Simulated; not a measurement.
A geometry relaxed with B3LYP-D3(BJ)/def2-TZVP, charge 0, multiplicity 1:

```xyz
10

C      1.3552    -0.2629    -0.4020
H      1.4597     1.8118     0.5414
H     -1.6851    -1.1220    -0.3985
C      1.1514     0.8166     0.2732
H      0.1262    -0.8333     1.3703
H     -1.2403     0.4456    -1.0866
C      0.1117    -0.2564     0.4436
H     -1.9637     0.3542     0.5249
C     -1.2709    -0.1374    -0.1638
H      1.9558    -0.8162    -1.1024
```

**Question.** Write the SMILES of this molecule.

**Answer.** `CC1C=C1`
